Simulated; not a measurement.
The first iterations of a band of C2H6Si + H2 (11 atoms, charge 0, multiplicity 1).

Theory: UKS PBE0-D4/def2-SVP.

```yaml
movable_images: 5
climbing_image: yes
spring: 5.0 eV/Å²
optimiser: quadratic models (default)
start_path: through a guess of the saddle point
force_threshold: 0.05 eV/Å
iteration_limit: 60
end_points: relaxed
```

First end point:

```xyz
11
Properties=species:S:1:pos:R:3
Si 0.106 0.374 -1.009
C 1.262 0.693 0.490
C -0.743 -1.250 -0.442
H -1.312 1.589 -0.492
H -1.336 1.276 0.235
H 2.139 0.045 0.301
H 1.644 1.725 0.520
H 0.873 0.417 1.483
H -0.932 -1.362 0.638
H -0.031 -2.048 -0.726
H -1.670 -1.458 -0.999
```

Last end point:

```xyz
11
Properties=species:S:1:pos:R:3
Si -0.421 0.548 -0.234
C 1.251 0.777 0.596
C -0.870 -1.272 -0.388
H -0.395 1.175 -1.595
H -1.474 1.255 0.565
H 2.047 0.267 0.031
H 1.514 1.845 0.663
H 1.243 0.366 1.618
H -0.926 -1.748 0.604
H -0.120 -1.816 -0.983
H -1.848 -1.396 -0.878
```

| iteration | highest image above the first end (eV) | largest band force component (eV/Å) |
| --- | --- | --- |
| 1 | 0.225 | 5.494 |
| 2 | 0.256 | 2.031 |
| 3 | 0.321 | 1.111 |
| 4 | 0.194 | 0.849 |

Does the band converge within its limit, and where does its top end?

The forces met the threshold. It ended after 13 iterations with the highest image 0.203 eV above the first end. Neighbouring images differ by up to 1.3 eV, so the band resolves the path poorly. A vibrational analysis at the climbing image gives one clearly imaginary mode, 940i cm⁻¹: a first-order saddle point. The orbitals stay closed-shell, which can raise the energy where a bond breaks towards radicals; this wasn't checked here.

Time of the run: 2.7 min on 2 threads of Arm Neoverse V1 (shared host), peak memory 0.23 GiB.
